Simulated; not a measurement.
A made-up structure of C3H4N (charge -1), singlet:

```xyz
8
angstrom
C -1.1410 1.7174 -0.3138
C -0.2882 0.8522 0.0902
C 0.4549 -1.4974 0.1003
N 0.4853 -0.1247 0.5870
H -0.8796 2.3824 -1.1427
H 1.1134 0.0362 1.3745
H -0.5387 -1.8650 0.1358
H 0.7233 -1.5281 -0.9247
```

It is relaxed with PBE-D4/def2-SVPD and then PBE0-D4/def2-TZVPD. Atoms count as bonded within 1.22 times the sum of their covalent radii (H–H: 0.88 Å). The end point is not checked to be a true minimum.

(1) Does its bonding change? (Judge from chemistry; the calculation decides.)

Answers

(1) The calculation gives: No: no bond forms or breaks.

Where it ends: The first stage lowers the energy by 0.25 eV in 14 steps. It ends as C₃H₄N ([CH][C][NH][CH2]), total charge -1:
C1  (-0.964, 1.723, -0.368)
C2  (-0.221, 0.834, 0.065)
C3  (0.488, -1.555, 0.115)
N4  (0.443, -0.149, 0.600)
H5  (-1.024, 2.490, -1.112)
H6  (1.034, 0.086, 1.380)
H7  (-0.540, -1.948, 0.191)
H8  (0.713, -1.508, -0.964)
(Å)

Labels in which every atom is bracketed show which atoms are joined, not bond orders.

For scale, one of the runs: PBE0-D4/def2-TZVPD relaxation, 184 basis functions, launched by `dft run in.yaml --threads 2 --pin off --events-out ev --progress --plain --max-ram 4352MiB`. The run took about 46 s on 2 CPU threads of an Arm Neoverse V2 (shared host).
